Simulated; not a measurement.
Input file:

```yaml
crystal:
  periodic: [false, false, false]
  atoms:
    - {symbol: C, position_ang: [0.084376, 0.005225, 1.475031]}
    - {symbol: Ga, position_ang: [-0.080498, 0.013599, -1.716875]}
    - {symbol: C, position_ang: [-0.003878, -0.018825, 0.241844]}
basis:
  gaussian: {orbitals: 6-31G}
magnetization: {spin_polarized: false, initial_magnetization: 1}
correlation: {method: sc_nevpt2, electrons: outside_noble_gas, active_space: {window: {electrons: 5, orbitals: 6}, states: [{multiplicity: 2, weights: [0.5, 1, 0.5]}, {multiplicity: 4, weights: [1]}]}}
```

```sh
$ dft run in.yaml --threads 1 --pin off --events-out ev --progress --plain --max-ram 2393MiB
```

Log:

```
848 factors; integrals over basis functions are off by at most 8.1e-8 eV
mean field evaluation 1: about -54377.6428 eV, gradient 2.2e1 eV
mean field evaluation 2: about -54377.8296 eV, gradient 2.1e1 eV
mean field evaluation 4: about -54380.1366 eV, gradient 5.0e0 eV
mean field evaluation 8: about -54380.0872 eV, gradient 5.2e0 eV
mean field evaluation 16: about -54381.2136 eV, gradient 1.9e-3 eV
mean field evaluation 32: about -54380.2178 eV, gradient 1.2e-2 eV
mean field evaluation 64: about -54376.0547 eV, gradient 8.8e-6 eV
mean field evaluation 96: about -54380.9538 eV, gradient 1.3e0 eV
mean field evaluation 128: about -54379.9488 eV, gradient 4.9e0 eV
mean field evaluation 160: about -54381.2103 eV, gradient 4.5e-1 eV
mean field -54381.21356171 eV, -1998.4727374823 hartree, gradient 3.2e-6 eV, S^2 0.750000; 13 other end points of the search recorded, 0 dependent functions left out
reference -54381.21356171 eV, -1998.4727374823 hartree; 22, 21 occupied and 25, 26 virtual orbitals, 848 factors
state -54382.38399604 eV, -1998.5157501508 hartree
state -54381.58594204 eV, -1998.4864222073 hartree
state -54380.36063290 eV, -1998.4413929266 hartree
state -54382.38399604 eV, -1998.5157501508 hartree; corrected -54386.62174692 eV, -1998.6714846231 hartree
state -54381.58594204 eV, -1998.4864222073 hartree; corrected -54385.34688239 eV, -1998.6246342155 hartree
state -54380.36063290 eV, -1998.4413929266 hartree; corrected -54384.48727499 eV, -1998.5930442263 hartree
state -54380.08023420 eV, -1998.4310884644 hartree
state -54380.08023420 eV, -1998.4310884644 hartree; corrected -54384.10527854 eV, -1998.5790061156 hartree
Total energy: -54385.00222396 eV, -1998.6119682520 hartree
```

Natural occupations, averaged over the states: 1.5378 1.4915 1.4512 0.4454 0.0657 0.0084.

Ran on 1 thread of Intel Xeon Platinum 8488C, shared host: 30 s wall, 0.17 GiB peak host memory.
